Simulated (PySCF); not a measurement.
# cyanoketene: full NMR table

```
Formula                               : C3HNO
SMILES                                : N#CC=C=O
InChI                                 : InChI=1S/C3HNO/c4-2-1-3-5/h1H
Point group of the computed structure : Cs
Degrees of unsaturation               : 4
Carbon signals                        : 3
Proton signals                        : 1
```

Numbering as in the mapped SMILES `[N:1]#[C:2][CH:3]=[C:4]=[O:5]`. Hydrogens are named by the atom that carries them.

Computational details: couplings computed with B3LYP/pcJ-1, σ from GIAO-HF/pcSseg-2, geometry from PBE0-D3(BJ)/def2-SVP, in PySCF 2.14.0 with density-fitted response routines (gas phase, one computed conformer, non-relativistic Hamiltonian).

Referencing at the same level of theory: 1H (31.68 ppm) and 13C (191.47 ppm) vs TMS; 15N (260.75 ppm) vs NH3; 17O (326.33 ppm) vs H2O.

| carbon | δC, type | δH (multiplicity, J in Hz) | HMBC from (abs. J ≥ 3 Hz) | span of the C tensor (ppm) |
| --- | --- | --- | --- | --- |
| C2 | 115.4, C | – | H(C3) | 366 |
| C3 | 6.5, CH | 3.63 (s) | – | 49 |
| C4 | 197.5, C | – | – | 256 |

Other nuclei:
```tsv
atoms	nucleus	environment	δ (ppm)	σ (ppm)
N1	15N	nitrile nitrogen	335.5	-74.7
O5	17O	carbonyl oxygen	376.2	-49.9
```

Selected couplings (Hz, signed; the shortest-range and largest first, 30 at most; isotopes 13C, 1H, 15N): 1J(C3,H(C3)) 196.6, 1J(C3,C4) 130.4, 1J(C2,C3) 114.0, 1J(N1,C2) -18.9, 2J(N1,C3) 4.0, 2J(C2,C4) 3.0, 3J(N1,H(C3)) -1.5.

- Carbon types of the structure: 2 × C, 1 × CH, which accounts for all hydrogens.
- δC 197.5: central carbon of a ketene.
- δC 115.4: nitrile carbon; this is the usual window of a C≡N carbon, which has no attached hydrogen.
- δC 6.5: terminal carbon of a ketene.
- δH 3.63: hydrogen on a terminal carbon of a ketene.

Shifts are as computed, not scaled to solution data. Of 1211 compounds with measured shifts, 218 miss one by over three times the rms of a fit or turn the order of signals round; such compounds aren't used in these exercises. Unscaled 17O shifts of doubly bonded oxygen tend to come out too high, by tens of ppm or more. Experimental scales use liquid or dissolved standards, which lie at an offset from isolated NH3 (liquid NH3: subtract about 20 ppm) and H2O (liquid H2O: subtract about 36 ppm). Unscaled 15N shifts of sp2 nitrogen come out 20 to 40 ppm too high even then.

Wall time of the runs with 6 atoms in the input: HF/pcSseg-2 NMR shielding, 5.3 s; B3LYP/pcJ-1 indirect spin-spin coupling, 7.8 s. They ran on one thread (processor not recorded). Each time covers all that its run computed.
